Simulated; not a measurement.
# Match the barriers

Saddle point of CH₃NO₂, closed shell (CH₃NO₂ ([NH][C]([OH])[OH]) → CH₃NO₂ ([NH2][C]([O])[OH]); bonds formed: H1–N5; bonds broken: H1–O2), PBE0-D4/def2-TZVP structure:

```xyz
7
angstrom
H 1.0586 -0.7154 -0.7242
O 0.7772 -0.9890 0.5067
C -0.0192 -0.0484 0.1507
O -0.9225 0.4801 0.9520
N 0.2256 0.2632 -1.0849
H -0.8574 0.0350 1.8055
H -0.2622 0.9746 -1.6058
```

Program: an electronic-structure code. Basis: def2-TZVPP, with def2-QZVPP for the basis limit. Cores are frozen in the correlated methods. Extrapolation: Hartree–Fock as exp(−7.88 √X), correlation as X^−2.97. Four methods, as single points on the PBE0-D4 structures, gave these electronic barriers from the start structure: 99.1, 128.3, 143.8, 188.0 kJ/mol.

Question: The methods were, in alphabetical order, CCSD(T), HF, r2SCAN-D4, SPW92. Which gave which? (Judge from chemistry; the calculation decides.)

Answer: Computed: SPW92 99.1; r2SCAN-D4 128.3; CCSD(T) 143.8; HF 188.0 kJ/mol. For comparison, CCSD(T) at an estimated basis limit (MP2 extrapolated from triple and quadruple zeta, plus CCSD(T) − MP2 in triple zeta) gives 142.8 kJ/mol.

No T1 diagnostic of these runs exceeds 0.016. The end structure is not quite a true minimum (one mode of 64i cm⁻¹).

Labels in which every atom is bracketed show which atoms are joined, not bond orders.

For scale, one of the runs: CCSD(T)/def2-TZVPP, 166 basis functions, launched by `dft run in.yaml --threads 2 --pin off --events-out ev --progress --plain --max-ram 4352MiB`. The run took 36 s on 2 CPU threads of an Arm Neoverse V1 (shared host), with 1.5 GiB of host memory at its peak.
